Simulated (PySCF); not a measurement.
1-propanethiol: gas-phase deprotonation enthalpies at several levels

Structure: `CCCS` (C3H8S). Atom numbers as in the mapped SMILES `[CH3:1][CH2:2][CH2:3][SH:4]`.

All levels share the PBE0-D3(BJ)/ma-def2-SVP structures and the GFN2-xTB thermal terms; only the single-point energies (PySCF) change. Values are gas-phase deprotonation enthalpies (298 K, kJ/mol).

Measured (NIST Chemistry WebBook): deprotonation enthalpy (ΔH) 1482 kJ/mol.

| level | S4 | C3 | time |
| --- | --- | --- | --- |
| PBE0-D3(BJ)/6-31G | 1474 | 1743 | 6.7 s |
| PBE0-D3(BJ)/ma-def2-SVP | 1484 | 1665 | 14 s |
| PBE0-D3(BJ)/6-311+G** | 1488 | 1669 | 23 s |
| r2SCAN-D3(BJ)/ma-def2-TZVP (grid 3) | 1490 | 1656 | 110 s |
| B3LYP-D3(BJ)/ma-def2-TZVP | 1492 | 1660 | 36 s |
| PBE0-D3(BJ)/ma-def2-TZVP | 1494 | 1661 | – |
| PBE0-D3(BJ)/pcseg-1 | 1496 | 1683 | 12 s |
| LC-ωPBE/ma-def2-TZVP | 1503 | 1680 | 70 s |
| HF/ma-def2-TZVP | 1504 | 1701 | 11 s |
| PBE0-D3(BJ)/cc-pVDZ | 1530 | 1707 | 13 s |
| PBE0-D3(BJ)/def2-SVP | 1548 | 1711 | 12 s |

Times are wall times for all single points of a level on 1 thread of Arm Neoverse N1, a shared host; the dash marks the run that also made the structures. LC-ωPBE, r2SCAN ran on a slower path of this set-up, which computes the density-fitting integrals anew in every SCF cycle while the other levels store them. So the times needn't show the usual order of cost, and those levels read slower than they are.

Hartree-Fock leaves out electron correlation, so its deprotonation energies can be off by tens of kJ/mol.

The widest spread is that of C3: 87 kJ/mol, from 1656 to 1743.

Note: C1, C2 are not listed: the run failed or kept an imaginary mode, or the ion rearranged or equalled another.

Bases without diffuse functions serve anions poorly.
